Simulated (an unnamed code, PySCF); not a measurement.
Wanted: the gas-phase enthalpy of formation of O=CCC(=O)[SiH3] at 298 K. Reaction (SMILES): O=CCC(=O)[SiH3] + 4 C (CH4) -> 2 C=O (CH2O) [formaldehyde] + 2 CC (C2H6) [ethane] + C[SiH3] [methylsilane]; bond separation energy.

Geometries: B3LYP-D3(BJ)/def2-TZVP minima from the unnamed code, one conformer each, not searched for the lowest. Correlated levels leave the core frozen unless marked. Open shells are spin-unrestricted. No spin-orbit coupling. Non-relativistic. Basis-set limits of correlation are two-point, X^-3; Hartree-Fock from the larger set. [CCSD(T)-MP2]/basis is that difference in the basis named. Thermal terms are rigid-rotor harmonic-oscillator values from B3LYP-D3(BJ) frequencies (unnamed code or PySCF) at 298.15 K and 1 atm. 1 Eh = 627.5095 kcal/mol. PBE is always shown; the other two functionals were drawn at random. The atomisation route leaves out scalar relativity and anharmonic zero-point terms, the atoms' spin-orbit terms, and in the frozen-core level the core correlation. Atomic data: G2/97 table in ASE, which holds older values for B and Si.

Tabulated enthalpies of formation of the partners: C (CH4) -17.8 kcal/mol, ATcT 1.112; C=O (CH2O) -26.1 kcal/mol, ATcT 1.112; CC (C2H6) -20.0 kcal/mol, ATcT 1.112; C[SiH3] -7.0 kcal/mol, G2/97 table. G2/97 and CRC values are older and not checked against later work.

```csv
level,computed ΔH of the reaction (kcal/mol),ΔHf by atomisation and measured atoms (kcal/mol)
PBE/def2-TZVPD (unnamed code),20.8,-75.8
r2SCAN-D4/def2-TZVPD (unnamed code + dftd4),23.2,-52.5
B3LYP-D3(BJ)/def2-TZVPD (unnamed code + dftd3),20.9,-49.6
"RI-MP2/CBS(cc-pV(T+d)Z,cc-pV(Q+d)Z)+[CCSD(T)-MP2]/cc-pV(T+d)Z (unnamed code)",19.4,-49.1
```

Question: Derive ΔHf from the reaction at each level, and compare how far the levels part by the two routes.

Answer: 
The partners sum to -28.0 kcal/mol (products minus other reactants), so ΔHf = (-28.0 - ΔH):
- PBE/def2-TZVPD: -48.8
- r2SCAN-D4/def2-TZVPD: -51.2
- B3LYP-D3(BJ)/def2-TZVPD: -48.9
- RI-MP2/CBS(cc-pV(T+d)Z,cc-pV(Q+d)Z)+[CCSD(T)-MP2]/cc-pV(T+d)Z: -47.4
All levels span 3.8 kcal/mol by the reaction and 26.7 by atomisation; without PBE they span 3.8 and 3.4. The target has no sound value in the tables used.
